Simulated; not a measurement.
Input file:

```yaml
crystal:
  periodic: [false, false, false]
  atoms:
    - {symbol: Li, position_ang: [0.000000, 0.000000, 0.000000]}
    - {symbol: Mg, position_ang: [0.000000, 0.000000, 3.706100]}
basis:
  gaussian: {orbitals: cc-pVQZ, occupation: {up: {"A1": 6, "B1": 1, "B2": 1}, down: {"A1": 4, "B1": 1, "B2": 1}}}
total_charge: 1
magnetization: {spin_polarized: false, initial_magnetization: 2}
correlation: {method: fci, electrons: outside_noble_gas}
```

```sh
$ dft run in.yaml --threads 1 --pin off --events-out ev --progress --plain --max-ram 2393MiB
```

Output:

```
1204 factors; integrals over basis functions are off by at most 2.2e-7 eV
mean field evaluation 1: about -5627.7303 eV, gradient 3.0e0 eV
mean field evaluation 2: about -5628.3018 eV, gradient 6.3e-1 eV
mean field evaluation 4: about -5628.3090 eV, gradient 3.6e-2 eV
mean field evaluation 8: about -5628.3090 eV, gradient 4.1e-6 eV
mean field -5628.30898658 eV, -206.8365402521 hartree, gradient 4.1e-6 eV, S^2 2.000000; 0 other end points of the search recorded, 0 dependent functions left out
mean field evaluation 16: about -5628.3109 eV, gradient 9.1e-3 eV
mean field evaluation 32: about -5627.7037 eV, gradient 1.5e0 eV
6 core orbitals not correlated: weight in the atoms' cores, before any rotation towards them, 1.000 or more for the frozen orbitals, at most 0.000 for the correlated occupied ones
reference -5628.30898658 eV, -206.8365402521 hartree; 2, 0 occupied and 106, 108 virtual orbitals, 1204 factors
Error: with vectors over 3312 determinants and the model space of their search the run needs 2.43 GiB of the host's memory, and 2.33 GiB are given
refused for memory
```

The run gave no result to rely on (out of memory).

Ran on 1 thread of Arm Neoverse V2, shared host: 7.5 s wall, 0.55 GiB peak host memory.
